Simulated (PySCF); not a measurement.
# One shape, several levels: H3O+ (SMILES [OH3+])

We compute a comparison of 6 runs (HF/3-21G, B3LYP/6-31G*, BLYP/aug-cc-pVTZ, CAM-B3LYP/aug-cc-pVTZ, M06-2X/aug-cc-pVTZ, r2SCAN/aug-cc-pVTZ) of H3O+. 

The calculation is run with PySCF 2.14.0.

3 further runs of the same task are left out: 3 set aside as unsound or not needed. Runs told in other sessions of the task aren't counted.

### 1 The system as given

H3O+ has 4 atoms, charge +1, and is taken as a singlet. SMILES: `[OH3+]`. Geometry: relaxed at GFN2-xTB.

Bond lengths: O1–H2 0.983 Å, O1–H3 0.983 Å, O1–H4 0.984 Å. Angles: H2–O1–H3 112.0°, H2–O1–H4 112.0°, H3–O1–H4 112.0°.

### 2 A single-point energy at HF/3-21G (run 1)

run.py

```python
from pyscf import gto

mol = gto.M(
    atom='O 0.196050 -0.061020 -0.056900; H 0.214230 0.919440 0.016470; H -0.413410 -0.366620 -0.765680; H 0.003130 -0.491800 0.806120',
    max_memory=1860,
    charge=1,
    basis='3-21g',
    verbose=3,
)

mf = mol.RHF()
mf.conv_tol = 1e-10
mf.kernel()
if not mf.converged:
    mf = mf.newton().run(mf.mo_coeff, mf.mo_occ)

etot = mf.e_tot
print('E = %.10f Eh' % etot)
```

The run is started by

```sh
$ OMP_NUM_THREADS=1 python run.py
```

Output:

```text
converged SCF energy = -75.8842876713691
E = -75.8842876714 Eh
```

It took 0.77 s on 1 thread of Arm Neoverse V1, shared host; peak memory 0.11 GiB.

### 3 A single-point energy at B3LYP/6-31G(d) (spherical functions) (run 2)

input.py

```python
from pyscf import gto, dft

mol = gto.M(
    atom='O 0.196050 -0.061020 -0.056900; H 0.214230 0.919440 0.016470; H -0.413410 -0.366620 -0.765680; H 0.003130 -0.491800 0.806120',
    basis='6-31g*',
    charge=1,
    max_memory=1860,
    verbose=3,
)

mf = dft.RKS(mol, xc='b3lyp')
mf.grids.level = 5
mf.conv_tol = 1e-10
mf.kernel()
if not mf.converged:
    mf = mf.newton().run(mf.mo_coeff, mf.mo_occ)

e_tot = mf.e_tot
print('E = %.10f Eh' % e_tot)
```

The run is started by

```sh
$ OMP_NUM_THREADS=1 python input.py
```

Output:

```text
converged SCF energy = -76.6872914039786
E = -76.6872914040 Eh
```

Wall time 1.7 s (1 thread of Arm Neoverse V1, shared host); peak memory 0.17 GiB.

Runs 3 to 4 aren't shown in full; the table further down has their settings and results.

### 4 A single-point energy at M06-2X/aug-cc-pVTZ (run 5)

run.py

```python
from pyscf import gto, dft

molecule = gto.M(
    atom=[
    ('O', (0.196050, -0.061020, -0.056900)),
    ('H', (0.214230, 0.919440, 0.016470)),
    ('H', (-0.413410, -0.366620, -0.765680)),
    ('H', (0.003130, -0.491800, 0.806120)),
],
    charge=1,
    max_memory=1860,
    basis='aug-cc-pvtz',
    verbose=3,
)

myscf = dft.RKS(molecule)
myscf.xc = 'm06-2x'
myscf.grids.level = 5
myscf.conv_tol = 1e-10
myscf.kernel()
if not myscf.converged:
    myscf = myscf.newton().run(myscf.mo_coeff, myscf.mo_occ)

e_final = myscf.e_tot
print('Final energy', e_final)
```

The run is started by

```sh
$ OMP_NUM_THREADS=1 python run.py
```

Output:

```text
converged SCF energy = -76.7021552197247
Final energy -76.70215521972467
```

Run time: 19 s. Hardware: 1 thread of Arm Neoverse V1, shared host; peak memory 0.63 GiB.

### 5 The energy at r2SCAN/aug-cc-pVTZ (run 6)

calc.py

```python
from pyscf import gto, dft

molecule = gto.Mole()
molecule.atom = [
    ('O', (0.196050, -0.061020, -0.056900)),
    ('H', (0.214230, 0.919440, 0.016470)),
    ('H', (-0.413410, -0.366620, -0.765680)),
    ('H', (0.003130, -0.491800, 0.806120)),
]
molecule.charge = 1
molecule.verbose = 4
molecule.max_memory = 1860
molecule.basis = 'aug-cc-pvtz'
molecule.build()

myscf = dft.RKS(molecule, xc='r2scan')
myscf.conv_tol = 1e-10
myscf.grids.level = 5
myscf.kernel()
if not myscf.converged:
    myscf = myscf.newton().run(myscf.mo_coeff, myscf.mo_occ)

e_tot = myscf.e_tot
print('E(%s) = %.9f' % ('R2SCAN', e_tot))
```

The run is started by

```sh
$ OMP_NUM_THREADS=1 python calc.py
```

Output:

```text
PySCF version 2.14.0

[... 71 lines left out ...]
converged SCF energy = -76.6973949008476
E(R2SCAN) = -76.697394901
```

Wall time 18 s (1 thread of Arm Neoverse V1, shared host); peak memory 0.63 GiB.

### 6 All runs side by side

```
run                               level  integration grid  energy (Eh)  HOMO energy (eV)  LUMO energy (eV)  HOMO–LUMO gap (eV)  wall time
  1                            HF/3-21G                 –   -75.884288            -25.74             -2.43               23.31     0.77 s
  2  B3LYP/6-31G* (spherical functions)                 5   -76.687291            -20.24             -7.25               12.99      1.7 s
  3                    BLYP/aug-cc-pVTZ                 5   -76.718670            -18.62             -8.41               10.22      7.5 s
  4               CAM-B3LYP/aug-cc-pVTZ                 5   -76.708907            -22.30             -6.54               15.77       13 s
  5                  M06-2X/aug-cc-pVTZ                 5   -76.702155            -22.72             -6.67               16.05       19 s
  6                  r2SCAN/aug-cc-pVTZ                 5   -76.697395            -19.14             -7.26               11.88       18 s
```

### 7 What came out

| quantity | value |
| --- | --- |
| run 6: total energy | -76.69739 Eh |
| run 6: HOMO energy | -19.14 eV |
| run 6: LUMO energy | -7.26 eV |
| run 6: HOMO–LUMO gap | 11.88 eV |

What this shows: The HOMO–LUMO gap runs from 10.22 eV (BLYP/aug-cc-pVTZ) to 23.31 eV (HF/3-21G). The two ends differ in method and basis. Totals of different functionals can't be ranked against each other. All runs together took 61 s, the longest 19 s.
